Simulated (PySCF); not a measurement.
# Na···CN: magnetic exchange

Aim: compute the magnetic exchange of Na···CN.

Computed with PySCF 2.14.0 and routines of our own; the level stands in each step. Atoms count from 0.

### 1 The starting structure

3 atoms, charge 0, high-spin multiplicity 3; geometry from: GFN2-xTB fragments, placed rigidly.

The system (radical pair): Na···CN. The radical centres are 4.65 Å apart; the spin sites are atom 0 (1 unpaired) and atoms 1, 2 (1 unpaired).

### 2 Magnetic exchange: CASSCF and SC-NEVPT2/def2-TZVP (2,2)

Job settings and geometry (Å):

```
{"job": {"kind": "cas", "basis": "def2-TZVP", "active": "magnetic", "zfs": true}, "charge": 0, "high_spin_multiplicity": 3, "spin_sites": [[[0], 1], [[1, 2], 1]]}
Na    -0.466700     0.000000    -3.443900
C      0.233300     0.000000     1.154100
N      0.233300    -0.000000     2.289800
```

Level: CASSCF and SC-NEVPT2/def2-TZVP spin states, gas phase.

Launch:

```sh
> OMP_NUM_THREADS=1 python exch_run.py task.json out
```

The driver reads the jobs from task.json and runs them one after another.

What it wrote:

```text
start orbitals: natural orbitals of the high-spin HF determinant (converged)
active space: 2 electrons in 2 orbitals, 11 closed; orbitals optimised for multiplicities 3 1
macro   0  E = -254.0783623982  dE =  0.000e+00  |g| = 1.266e-01
macro   1  E = -254.0822044913  dE = -3.842e-03  |g| = 6.488e-02
macro   2  E = -254.0851514076  dE = -2.947e-03  |g| = 4.697e-02
macro   3  E = -254.0856716339  dE = -5.202e-04  |g| = 2.881e-02
macro   4  E = -254.0860182356  dE = -3.466e-04  |g| = 1.882e-02
macro   5  E = -254.0861236750  dE = -1.054e-04  |g| = 1.552e-02
macro   6  E = -254.0861866475  dE = -6.297e-05  |g| = 8.207e-03
macro   7  E = -254.0862152119  dE = -2.856e-05  |g| = 4.708e-03
macro   8  E = -254.0862270519  dE = -1.184e-05  |g| = 3.236e-03
macro   9  E = -254.0862305204  dE = -3.469e-06  |g| = 1.677e-03
macro  10  E = -254.0862315688  dE = -1.048e-06  |g| = 8.171e-04
macro  11  E = -254.0862319208  dE = -3.520e-07  |g| = 5.673e-04
macro  12  E = -254.0862320256  dE = -1.048e-07  |g| = 2.951e-04
macro  13  E = -254.0862320506  dE = -2.505e-08  |g| = 1.228e-04
CASSCF converged, mean energy = -254.0862320506
2S+1 = 3  root 0  E(CAS) = -254.06602754  E(NEVPT2) = -254.55093925  occupations 1.000 1.000
2S+1 = 1  root 0  E(CAS) = -254.10643656  E(NEVPT2) = -254.61554933  occupations 1.877 0.123
2S+1 = 1  root 1  E(CAS) = -254.01577925  E(NEVPT2) = -254.58322006  occupations 1.846 0.154
2S+1 = 1  root 2  E(CAS) = -253.51036030  E(NEVPT2) = -254.08556294  occupations 2.000 0.000
D(spin-spin) = -0.0417 cm-1, E/D = 0.000
D(spin-orbit) = -0.0000 cm-1, D(total) = -0.0417 cm-1, E/D = 0.000
```

It took 1.3 s on 1 thread of Intel Xeon 6975P-C, shared host.

Key values:

```
                   quantity           value
low less high spin (NEVPT2)  -40.5 kcal/mol
         diradical index y0            0.12
               zero-field D     -0.042 cm⁻¹
```

Mulliken spin populations of the high-spin state:

```
atom  value (e)
 Na0       0.96
  C1       0.98
  N2       0.06
```

### 3 Magnetic exchange: HF/def2-TZVP

Job settings and geometry (Å):

```
{"job": {"kind": "bs", "xc": "HF", "basis": "def2-TZVP", "rks": true}, "charge": 0, "high_spin_multiplicity": 3, "spin_sites": [[[0], 1], [[1, 2], 1]]}
Na    -0.466700     0.000000    -3.443900
C      0.233300     0.000000     1.154100
N      0.233300    -0.000000     2.289800
```

With the program's defaults for keys left out, this is: HF/def2-TZVP high-spin, broken-symmetry and restricted single points, gas phase.

What it wrote:

```text
high-spin state, multiplicity 3
final grid: 33520 points
cycle   1  E = -254.0186903808  dE =  9.753e-02  |g| = 2.632e-01  |ddm| = 1.075e+00
cycle   2  E = -254.0436403080  dE = -2.495e-02  |g| = 2.159e-01  |ddm| = 3.944e-01
cycle   3  E = -254.0652743770  dE = -2.163e-02  |g| = 6.495e-02  |ddm| = 1.364e-01
cycle   4  E = -254.0699257698  dE = -4.651e-03  |g| = 3.363e-02  |ddm| = 9.935e-02
cycle   5  E = -254.0737107209  dE = -3.785e-03  |g| = 3.118e-02  |ddm| = 8.102e-02
cycle   6  E = -254.0778511047  dE = -4.140e-03  |g| = 2.780e-02  |ddm| = 7.155e-02
cycle   7  E = -254.0842004183  dE = -6.349e-03  |g| = 2.054e-02  |ddm| = 1.331e-01
cycle   8  E = -254.0812322451  dE =  2.968e-03  |g| = 3.967e-02  |ddm| = 9.420e-02
cycle   9  E = -254.0827608477  dE = -1.529e-03  |g| = 3.655e-02  |ddm| = 2.667e-02
cycle  10  E = -254.0894159246  dE = -6.655e-03  |g| = 7.127e-03  |ddm| = 1.817e-01
cycle  11  E = -254.0894622686  dE = -4.634e-05  |g| = 9.706e-03  |ddm| = 2.802e-02
cycle  12  E = -254.0897400170  dE = -2.777e-04  |g| = 2.811e-03  |ddm| = 3.617e-02
cycle  13  E = -254.0897448659  dE = -4.849e-06  |g| = 1.190e-03  |ddm| = 8.453e-03
cycle  14  E = -254.0897476895  dE = -2.824e-06  |g| = 4.598e-04  |ddm| = 3.167e-03
cycle  15  E = -254.0897479134  dE = -2.238e-07  |g| = 7.411e-05  |ddm| = 9.933e-04
cycle  16  E = -254.0897479265  dE = -1.309e-08  |g| = 3.508e-05  |ddm| = 5.258e-04
cycle  17  E = -254.0897479324  dE = -5.970e-09  |g| = 1.865e-05  |ddm| = 2.911e-04
converged SCF energy = -254.0897479324

broken-symmetry state, M_S = 0, start: spins of the second site flipped
final grid: 33520 points
cycle   1  E = -254.0831287475  dE = -8.940e-03  |g| = 3.596e-02  |ddm| = 1.322e-01
cycle   2  E = -254.0872457252  dE = -4.117e-03  |g| = 2.720e-02  |ddm| = 1.077e-01
cycle   3  E = -254.0907061255  dE = -3.460e-03  |g| = 2.430e-02  |ddm| = 1.092e-01
cycle   4  E = -254.0927759516  dE = -2.070e-03  |g| = 2.116e-02  |ddm| = 7.276e-02
cycle   5  E = -254.0985676514  dE = -5.792e-03  |g| = 1.763e-02  |ddm| = 2.481e-01
cycle   6  E = -254.1005718497  dE = -2.004e-03  |g| = 1.451e-02  |ddm| = 1.036e-01
cycle   7  E = -254.1018031523  dE = -1.231e-03  |g| = 1.592e-02  |ddm| = 6.320e-02
cycle   8  E = -254.1006027085  dE =  1.200e-03  |g| = 1.501e-02  |ddm| = 6.263e-02
cycle   9  E = -254.0981327632  dE =  2.470e-03  |g| = 1.498e-02  |ddm| = 1.750e-01
cycle  10  E = -254.0983003450  dE = -1.676e-04  |g| = 1.522e-02  |ddm| = 1.816e-02
[... 15 cycles left out ...]
cycle  26  E = -254.1008083995  dE = -3.256e-03  |g| = 1.771e-02  |ddm| = 2.395e-01
cycle  27  E = -254.0982751514  dE =  2.533e-03  |g| = 1.667e-02  |ddm| = 1.740e-01
cycle  28  E = -254.0972454935  dE =  1.030e-03  |g| = 1.053e-02  |ddm| = 1.039e-01
cycle  29  E = -254.0963215518  dE =  9.239e-04  |g| = 1.205e-02  |ddm| = 8.294e-02
cycle  30  E = -254.0998837832  dE = -3.562e-03  |g| = 1.485e-02  |ddm| = 3.009e-01
cycle  31  E = -254.0993049490  dE =  5.788e-04  |g| = 1.432e-02  |ddm| = 4.869e-02
cycle  32  E = -254.1015770703  dE = -2.272e-03  |g| = 1.677e-02  |ddm| = 1.390e-01
cycle  33  E = -254.1016962211  dE = -1.192e-04  |g| = 1.710e-02  |ddm| = 1.136e-02
cycle  34  E = -254.0999953372  dE =  1.701e-03  |g| = 1.663e-02  |ddm| = 9.267e-02
cycle  35  E = -254.1004168750  dE = -4.215e-04  |g| = 1.650e-02  |ddm| = 2.783e-02
SCF not converged, last energy = -254.1004168750
restart with level shift 0.3
final grid: 33520 points
cycle   1  E = -254.0801453356  dE = -5.957e-03  |g| = 4.090e-02  |ddm| = 5.632e-02
cycle   2  E = -254.0829764730  dE = -2.831e-03  |g| = 3.082e-02  |ddm| = 4.391e-02
cycle   3  E = -254.0857571879  dE = -2.781e-03  |g| = 2.550e-02  |ddm| = 5.199e-02
cycle   4  E = -254.0880643566  dE = -2.307e-03  |g| = 2.264e-02  |ddm| = 4.951e-02
cycle   5  E = -254.0908399721  dE = -2.776e-03  |g| = 1.854e-02  |ddm| = 6.473e-02
cycle   6  E = -254.0933485141  dE = -2.509e-03  |g| = 1.450e-02  |ddm| = 7.286e-02
cycle   7  E = -254.0946210162  dE = -1.273e-03  |g| = 1.108e-02  |ddm| = 5.145e-02
cycle   8  E = -254.0954199997  dE = -7.990e-04  |g| = 8.505e-03  |ddm| = 5.227e-02
cycle   9  E = -254.0957162527  dE = -2.963e-04  |g| = 6.819e-03  |ddm| = 2.466e-02
cycle  10  E = -254.0959740638  dE = -2.578e-04  |g| = 6.279e-03  |ddm| = 2.491e-02
...
cycle  60  E = -254.0973557101  dE =  1.254e-05  |g| = 1.238e-02  |ddm| = 1.237e-02
cycle  61  E = -254.0974539751  dE = -9.827e-05  |g| = 9.262e-03  |ddm| = 7.904e-03
cycle  62  E = -254.0974105682  dE =  4.341e-05  |g| = 9.528e-03  |ddm| = 5.000e-03
cycle  63  E = -254.0976605366  dE = -2.500e-04  |g| = 6.374e-03  |ddm| = 2.042e-02
cycle  64  E = -254.0977741157  dE = -1.136e-04  |g| = 6.404e-03  |ddm| = 1.054e-02
cycle  65  E = -254.0978084109  dE = -3.430e-05  |g| = 7.102e-03  |ddm| = 4.853e-03
cycle  66  E = -254.0976454220  dE =  1.630e-04  |g| = 9.666e-03  |ddm| = 1.324e-02
cycle  67  E = -254.0978417519  dE = -1.963e-04  |g| = 6.549e-03  |ddm| = 1.595e-02
cycle  68  E = -254.0979127048  dE = -7.095e-05  |g| = 6.809e-03  |ddm| = 7.019e-03
cycle  69  E = -254.0978733737  dE =  3.933e-05  |g| = 7.783e-03  |ddm| = 4.077e-03
cycle  70  E = -254.0979407158  dE = -6.734e-05  |g| = 6.955e-03  |ddm| = 5.847e-03
SCF not converged, last energy = -254.0979407158

<S^2> high spin = 2.2800, broken symmetry = 1.0022
E(HS) - E(BS) = 1798.11 cm-1
J_noodleman = -1798.11 cm-1
J_unprojected = -899.05 cm-1
J_yamaguchi = -1407.13 cm-1

restricted closed-shell singlet
final grid: 33520 points
cycle   1  E = -254.0994722745  dE = -8.508e-02  |g| = 3.279e-01  |ddm| = 9.153e-01
cycle   2  E = -254.1094167621  dE = -9.944e-03  |g| = 2.564e-01  |ddm| = 3.718e-01
cycle   3  E = -254.1231717204  dE = -1.375e-02  |g| = 2.486e-02  |ddm| = 1.425e-01
cycle   4  E = -254.1233159969  dE = -1.443e-04  |g| = 5.069e-03  |ddm| = 2.298e-02
cycle   5  E = -254.1233323590  dE = -1.636e-05  |g| = 1.044e-03  |ddm| = 1.152e-02
cycle   6  E = -254.1233335117  dE = -1.153e-06  |g| = 2.179e-04  |ddm| = 2.885e-03
cycle   7  E = -254.1233335913  dE = -7.967e-08  |g| = 5.414e-05  |ddm| = 8.034e-04
cycle   8  E = -254.1233335974  dE = -6.047e-09  |g| = 1.421e-05  |ddm| = 2.774e-04
converged SCF energy = -254.1233335974
```

Wall time 2.3 s (1 thread of Intel Xeon 6975P-C, shared host).

Diagnosis: the SCF of the broken-symmetry state did not converge, so J is no result here.

### 4 Magnetic exchange: B3LYP/def2-TZVP

Job settings and geometry (Å):

```
{"job": {"kind": "bs", "xc": "B3LYP", "grid": 1, "basis": "def2-TZVP", "rks": true}, "charge": 0, "high_spin_multiplicity": 3, "spin_sites": [[[0], 1], [[1, 2], 1]]}
Na    -0.466700     0.000000    -3.443900
C      0.233300     0.000000     1.154100
N      0.233300    -0.000000     2.289800
```

Method: B3LYP/def2-TZVP high-spin, broken-symmetry and restricted single points, gas phase.

What it wrote:

```text
high-spin state, multiplicity 3
final grid: 16416 points
cycle   1  E = -255.0279261766  dE = -2.698e-02  |g| = 6.367e-02  |ddm| = 3.030e-01
cycle   2  E = -255.0323536664  dE = -4.427e-03  |g| = 6.912e-02  |ddm| = 1.105e-01
cycle   3  E = -255.0342565872  dE = -1.903e-03  |g| = 5.781e-02  |ddm| = 6.246e-02
cycle   4  E = -255.0362904458  dE = -2.034e-03  |g| = 1.736e-02  |ddm| = 3.027e-02
cycle   5  E = -255.0379006413  dE = -1.610e-03  |g| = 1.031e-02  |ddm| = 8.564e-02
cycle   6  E = -255.0379752235  dE = -7.458e-05  |g| = 2.084e-03  |ddm| = 1.172e-02
cycle   7  E = -255.0379784796  dE = -3.256e-06  |g| = 4.417e-04  |ddm| = 3.431e-03
cycle   8  E = -255.0379785740  dE = -9.438e-08  |g| = 1.246e-04  |ddm| = 4.843e-04
cycle   9  E = -255.0379785881  dE = -1.414e-08  |g| = 9.679e-05  |ddm| = 2.129e-04
cycle  10  E = -255.0379785947  dE = -6.571e-09  |g| = 1.277e-05  |ddm| = 1.178e-04
converged SCF energy = -255.0379785947

broken-symmetry state, M_S = 0, start: spins of the second site flipped
final grid: 16416 points
cycle   1  E = -255.0375388445  dE = -1.373e-03  |g| = 2.771e-01  |ddm| = 1.097e+00
cycle   2  E = -254.1685871279  dE =  8.690e-01  |g| = 7.398e-01  |ddm| = 2.215e+00
cycle   3  E = -255.0827235864  dE = -9.141e-01  |g| = 1.315e-01  |ddm| = 2.187e+00
cycle   4  E = -255.0969381650  dE = -1.421e-02  |g| = 8.487e-02  |ddm| = 2.821e-01
cycle   5  E = -255.0991852153  dE = -2.247e-03  |g| = 5.761e-02  |ddm| = 3.263e-01
cycle   6  E = -255.1017028767  dE = -2.518e-03  |g| = 1.635e-02  |ddm| = 9.072e-02
cycle   7  E = -255.1019319855  dE = -2.291e-04  |g| = 2.764e-03  |ddm| = 4.489e-02
cycle   8  E = -255.1019339729  dE = -1.987e-06  |g| = 1.775e-03  |ddm| = 1.062e-02
cycle   9  E = -255.1019374286  dE = -3.456e-06  |g| = 8.045e-04  |ddm| = 8.571e-03
cycle  10  E = -255.1019382981  dE = -8.695e-07  |g| = 1.831e-04  |ddm| = 3.198e-03
cycle  11  E = -255.1019385539  dE = -2.558e-07  |g| = 1.529e-04  |ddm| = 2.369e-03
cycle  12  E = -255.1019387664  dE = -2.125e-07  |g| = 1.343e-04  |ddm| = 1.700e-03
cycle  13  E = -255.1019384535  dE =  3.129e-07  |g| = 1.062e-04  |ddm| = 2.720e-03
cycle  14  E = -255.1019377638  dE =  6.896e-07  |g| = 1.033e-04  |ddm| = 1.272e-02
cycle  15  E = -255.1019377772  dE = -1.337e-08  |g| = 3.449e-06  |ddm| = 3.317e-04
cycle  16  E = -255.1019377770  dE =  1.634e-10  |g| = 1.792e-06  |ddm| = 1.786e-04
converged SCF energy = -255.1019377770

<S^2> high spin = 2.0079, broken symmetry = 0.0000
E(HS) - E(BS) = 14037.42 cm-1
J_noodleman = -14037.42 cm-1
J_unprojected = -7018.71 cm-1
J_yamaguchi = -6991.13 cm-1

restricted closed-shell singlet
final grid: 16416 points
cycle   1  E = -254.0960651883  dE =  9.193e-01  |g| = 1.114e+00  |ddm| = 3.181e+00
cycle   2  E = -253.7483065877  dE =  3.478e-01  |g| = 2.477e+00  |ddm| = 3.511e+00
cycle   3  E = -254.8845908119  dE = -1.136e+00  |g| = 8.464e-01  |ddm| = 1.049e+00
cycle   4  E = -254.9973158251  dE = -1.127e-01  |g| = 5.992e-01  |ddm| = 5.404e-01
cycle   5  E = -255.0908991306  dE = -9.358e-02  |g| = 1.209e-01  |ddm| = 4.827e-01
cycle   6  E = -255.0227601948  dE =  6.814e-02  |g| = 3.660e-01  |ddm| = 1.502e+00
cycle   7  E = -255.0939515085  dE = -7.119e-02  |g| = 1.218e-01  |ddm| = 6.911e-01
cycle   8  E = -255.1016136628  dE = -7.662e-03  |g| = 2.573e-02  |ddm| = 2.705e-01
cycle   9  E = -255.1019334814  dE = -3.198e-04  |g| = 3.039e-03  |ddm| = 6.197e-02
cycle  10  E = -255.1019377559  dE = -4.274e-06  |g| = 2.461e-04  |ddm| = 8.205e-03
cycle  11  E = -255.1019377359  dE =  1.999e-08  |g| = 2.822e-04  |ddm| = 1.361e-03
cycle  12  E = -255.1019377767  dE = -4.075e-08  |g| = 2.865e-05  |ddm| = 6.580e-04
cycle  13  E = -255.1019377770  dE = -3.586e-10  |g| = 4.807e-06  |ddm| = 5.649e-05
converged SCF energy = -255.1019377770
```

It took 2.6 s on 1 thread of Intel Xeon 6975P-C, shared host; peak memory 0.25 GiB.

The broken-symmetry state collapsed to a closed shell, so its J has no meaning.

From this job:

```
                   quantity           value
closed shell less high spin  -40.1 kcal/mol
```

(Continued in part 2 of 2.)
